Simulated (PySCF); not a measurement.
## A survey of 17O NMR shifts

PySCF 2.14.0 with density-fitted response routines calculation with GIAO PBE0/pcSseg-1 shieldings and coordinates at the GFN2-xTB level; one computed conformer, non-relativistic, averaged over atoms made equivalent by symmetry, fast rotation or ring inversion, isolated molecule.

Shieldings were converted by a linear fit to measured shifts: 17O: δ = 266.70 − 0.911σ (rms 10.7 ppm, 155 shifts, 12.2 ppm with the 3 outliers that the fit left out vs liquid water, solution or neat liquid). Occasional misses reach two or three times the rms, and more in compound classes unlike the fitted ones.

Task: Give the 17O shifts of `F/C=C\O[SiH2]CC1CCC1`, `O=C1C[C@@H](Cl)CCO1`, `CC(N)=O`, `C[C@@H]1C[C@]12COC[C@@H](F)[SiH2]2`.

Result: 
| compound | environment | δ (ppm) |
| --- | --- | --- |
| F/C=C\O[SiH2]CC1CCC1 | oxygen bonded to C, Si | 33.1 |
| [O:1]=[C:2]1[CH2:3][C@@H:4]([Cl:5])[CH2:6][CH2:7][O:8]1 | O1: ester carbonyl oxygen | 387.3 |
| [O:1]=[C:2]1[CH2:3][C@@H:4]([Cl:5])[CH2:6][CH2:7][O:8]1 | O8: ester alkoxy oxygen | 161.3 |
| CC(N)=O | amide-type carbonyl oxygen | 362.8 |
| C[C@@H]1C[C@]12COC[C@@H](F)[SiH2]2 | ether oxygen | 4.8 |

In solution the two oxygens of a carboxylic acid give one averaged line by proton exchange, and hydrogen bonding shields acid and N–H amide carbonyl oxygens by tens of ppm; neither is in these numbers.

Run times: 4 timed runs behind this (PBE0/pcSseg-1 NMR shielding; inputs of 9 to 23 atoms) took 6.2 s to 3.4 min of wall time each, on one thread of Arm Neoverse N1 or Intel Xeon at 2.5 GHz (where recorded). Some hosts were shared with other jobs.
